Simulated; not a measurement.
Input file:

```yaml
crystal:
  periodic: [false, false, false]
  atoms:
    - {symbol: B, position_ang: [-0.114887, 0.000009, 0.089052]}
    - {symbol: H, position_ang: [0.311423, 0.539087, -0.991887]}
    - {symbol: H, position_ang: [0.609492, -0.000048, 1.028622]}
    - {symbol: H, position_ang: [0.311340, -0.539134, -0.991888]}
basis:
  gaussian: {orbitals: aug-cc-pVDZ}
magnetization: {spin_polarized: true, initial_magnetization: 0}
correlation: {method: ccsdt_q, electrons: outside_noble_gas}
```

```sh
$ dft run in.yaml --threads 1 --pin off --events-out ev --progress --plain --max-ram 3328MiB --backend cpu
```

Log:

```
821 factors; integrals over basis functions are off by at most 1.6e-7 eV
mean field evaluation 1: about -712.9441 eV, gradient 7.6e0 eV
mean field evaluation 2: about -712.9432 eV, gradient 7.6e0 eV
mean field evaluation 4: about -713.5169 eV, gradient 4.1e-1 eV
mean field evaluation 8: about -713.5198 eV, gradient 4.4e-4 eV
mean field evaluation 16: about -713.9837 eV, gradient 1.7e0 eV
mean field evaluation 32: about -713.5209 eV, gradient 1.1e-1 eV
mean field evaluation 64: about -713.5198 eV, gradient 2.6e-5 eV
mean field evaluation 96: about -714.1218 eV, gradient 1.1e0 eV
mean field evaluation 128: about -714.1338 eV, gradient 6.3e-3 eV
mean field evaluation 160: about -713.5198 eV, gradient 4.2e-3 eV
...
mean field -714.13380763 eV, -26.2439333732 hartree, gradient 2.5e-6 eV, S^2 1.009774; 10 other end points of the search recorded, 0 dependent functions left out
determinant -714.13380763 eV, -26.2439333732 hartree, with singles and doubles -717.28982070 eV, -26.3599147141 hartree
determinant -713.51983679 eV, -26.2213703610 hartree, with singles and doubles -717.22271140 eV, -26.3574484929 hartree
determinant -714.13380763 eV, -26.2439333732 hartree, with singles and doubles -717.29765836 eV, -26.3602027428 hartree
determinant -713.51983679 eV, -26.2213703610 hartree, with singles and doubles -717.18741084 eV, -26.3561512215 hartree
1 core orbitals not correlated: weight in the atoms' cores, before any rotation towards them, 1.000 or more for the frozen orbitals, at most 0.000 for the correlated occupied ones
reference -714.13380763 eV, -26.2439333732 hartree; 3, 3 occupied and 46, 46 virtual orbitals, 821 factors
second order -2.41179252 eV of doubles, -0.00000000 eV of singles
...
cycle  16  -3.54730502 eV  change   -3.0e-4 eV  update   3.0e-5
cycle  17  -3.54729454 eV  change    1.0e-5 eV  update   1.0e-5
cycle  18  -3.54729099 eV  change    3.6e-6 eV  update   4.8e-6
cycle  19  -3.54728791 eV  change    3.1e-6 eV  update   2.6e-6
cycle  20  -3.54728843 eV  change   -5.2e-7 eV  update   1.3e-6
cycle  21  -3.54728933 eV  change   -9.0e-7 eV  update   6.2e-7
cycle  22  -3.54728909 eV  change    2.4e-7 eV  update   4.0e-7
cycle  23  -3.54728871 eV  change    3.9e-7 eV  update   2.3e-7
cycle  24  -3.54728806 eV  change    6.5e-7 eV  update   1.4e-7
cycle  25  -3.54728809 eV  change   -2.8e-8 eV  update   1.2e-7
perturbative correction -0.03934740 eV, -0.0014459901 hartree
WARN: in the space of 8 natural orbitals, full CI finds another state of this spin 0.320 eV below this run's state, or below the method's energy where it doesn't find this run's state
WARN: the results are in doubt because among natural orbitals full CI differs from the method by +1.060 eV
Total energy: -717.72044312 eV, -26.3757397961 hartree
In doubt: among natural orbitals full CI differs from the method by +1.060 eV
```

The determinant's ⟨S²⟩ is 1.01 against 0.00 for a pure state. The T1 diagnostic is 0.028. The program found a lower state of this spin, so this energy isn't the lowest state's.

Ran on 1 thread of AMD EPYC 7R13, shared host: 22 s wall, 0.34 GiB peak host memory.
